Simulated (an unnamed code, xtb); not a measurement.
Bonds broken one at a time in the series allenyl-X. Gas-phase values, no solvent. One relaxed conformer stands for each flexible species; it need not be the lowest. Strings in code marks are SMILES.

Quantity: homolytic bond dissociation enthalpy at 298 K (no spin–orbit term), in kcal/mol. The restricted reference of `C=C=CC=O` is unstable towards unrestricted orbitals. Enthalpy corrections at 298 K come from GFN2-xTB frequencies (xtb).

A: C–C bond of `C=C=CC=O`, giving `[CH]=C=C` and `[CH]=O`
B: C–S bond of `C=C=CSC`, giving `C[S]` and `[CH]=C=C`
C: C–C bond of `C=C=CCC`, giving `[CH2]C=C=C` and `[CH3]`

Q: Rank these by homolytic bond dissociation enthalpy at 298 K (no spin–orbit term) (lowest first), as frozen-core MP2/def2-TZVPP // B3LYP-D3(BJ)/def2-TZVP (unnamed code) gives it.

A: B (76.1 kcal/mol), A (86.2 kcal/mol), C (89.7 kcal/mol)
